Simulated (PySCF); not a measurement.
Species: N-methylacrylamide, C4H7NO.
Geometry (PBE0-D3(BJ)/def2-SVP, Å), atoms numbered from 1 in this order:
```
atom  x, y, z in Å
C1     2.581   -0.110    0.435
C2     1.451   -0.400   -0.210
C3     0.153    0.171    0.256
O4     0.060    0.914    1.217
N5    -0.931   -0.207   -0.474
C6    -2.247    0.271   -0.144
H7     2.537    0.552    1.305
H8     3.548   -0.511    0.123
H9     1.454   -1.059   -1.086
H10   -0.804   -0.814   -1.270
H11   -2.352    1.351   -0.341
H12   -2.456    0.113    0.926
H13   -2.993   -0.271   -0.738
```

Theory: PySCF, TDDFT CAM-B3LYP/def2-SVPD, vertical, gas phase, core orbitals frozen in the response.

Frontier orbitals with the atoms that hold most of them (Löwdin shares over 4%, at most four atoms; ? is withheld):

| orbital | ε (eV) | atoms |
| --- | --- | --- |
| LUMO+2 | 1.84 | C6 21%, H9 15%, C2 10%, H11 9% |
| LUMO+1 | 1.13 | H10 21%, C6 20%, C2 12%, H13 10% |
| LUMO | ? | C1 30%, C2 23%, C3 14%, O4 10% |
| HOMO | -8.86 | ? |
| HOMO-1 | -8.97 | ? |
| HOMO-2 | -9.36 | C2 35%, C1 34%, O4 14%, C3 7% |
| HOMO-3 | -12.03 | C1 28%, C2 16%, O4 14%, H7 13% |

Question: Give the leading atoms of the HOMO.

Answer: N5 (bonded to 2 C and H) 42%; O4 (bonded to C) 27%; C6 (bonded to N and 3 H) 9%; C3 (bonded to C, N and O) 8%. By element: nitrogen 42%, oxygen 27%, carbon 17% or more.

Question: Which atoms hold the HOMO-1, and with what shares?

Answer: O4 (bonded to C) 65%; N5 (bonded to 2 C and H) 10%; C3 (bonded to C, N and O) 10%; C2 (bonded to 2 C and H) 8%. By element: oxygen 65%, carbon 18% or more, nitrogen 10%.

Question: What is the LUMO energy, and the HOMO–LUMO gap?

Answer: ε(LUMO) = 0.07 eV; the gap is 8.93 eV (0.3281 hartree).

Question: The HOMO–LUMO gap is 8.93 eV. Where does the response calculation put the lowest singlet, and from which orbitals?

Answer: S1 is at 4.90 eV (f = 0.0002), 4.03 eV below the gap, made of HOMO-1→LUMO (82%), HOMO→LUMO (11%). Its leading pair isn't HOMO and LUMO; the energies of that pair differ by 9.04 eV. 

Question: One configuration dominates each of S1, S2, S3, S4 and S5. Which, and how do the shares of the two leading atoms of either orbital change from the occupied to the empty one?

Answer: 
- S1 (4.90 eV, f 0.0002), HOMO-1→LUMO (82%): O4 65% → 10%, N5 10% → at most 10%, C1 at most 8% → 30%, C2 8% → 23%
- S2 (6.10 eV, f 0.098), HOMO→LUMO (82%): N5 42% → at most 10%, O4 27% → 10%, C1 at most 9% → 30%, C2 at most 9% → 23%
- S3 (6.57 eV, f 0.431), HOMO-2→LUMO (92%): C2 35% → 23%, C1 34% → 30%
- S4 (6.75 eV, f 0.0001), HOMO→LUMO+1 (86%): N5 42% → at most 11%, O4 27% → at most 11%, H10 at most 9% → 21%, C6 9% → 20%
- S5 (7.37 eV, f 0.023), HOMO-1→LUMO+1 (83%): O4 65% → at most 11%, N5 10% → at most 11%, H10 at most 8% → 21%, C6 at most 8% → 20%

Löwdin shares depend on the basis, the more so with diffuse functions.

On one thread, Arm Neoverse V1 (aarch64), shared host, this took 2.3 min of wall time and 0.96 GiB of memory at its peak.

One conformer stands for the species.
